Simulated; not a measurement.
For hcp Nb (model structure), PBEsol (PAW) gives:

- lattice parameter a = 2.833 Å
- c axis length = 5.194 Å

**Question.** What does HSE06 (PAW) give for the same quantities?

**Answer.** 
- lattice constant a: 2.846 Å (rises by 0.5 %)
- lattice parameter c: 5.237 Å (grows by 0.8 %)

Changes are worked out from the printed values.

Unless a cell is named, each level is at its own relaxed cell (PBEsol 18.05, HSE06 18.37 Å³/atom).

Caveats: hybrids on metals are sensitive to the k mesh and can open a false gap (HSE06). The program's density-functional and Hartree–Fock values are scalar-relativistic unless marked +SOC, with PAW data made under PBE.

A model structure was made by putting elements into a prototype or built by hand; it is no filed structure, need not be a known phase, and can be a saddle point held by its symmetry.
